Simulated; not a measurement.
Graphite was calculated with revPBE (PAW).

Run with plane-wave cutoff 520 eV, 24×24×8 k mesh (along the axes of the cell as run), Fermi–Dirac smearing 0.05 eV, scalar-relativistic PAW data made under PBE.

Properties against volume:

Shape and atoms are relaxed at each volume.

```tsv
V (Å³/atom)	P (GPa)	c (Å)
13.810	0.04	10.418
14.098	0.03	10.634
14.385	0.00	10.850
14.673	0.01	11.068
14.961	0.00	11.285
```

Note: revPBE has no dispersion term, so it hardly holds the layers together, and all these cells lie far above graphite's real volume. Changing the volume here mostly changes the layer spacing, at almost no pressure. Pressure differences of about 0.01 GPa are within the residual stress of the relaxations, so the series doesn't locate an equilibrium volume.

The program is a first-principles code.
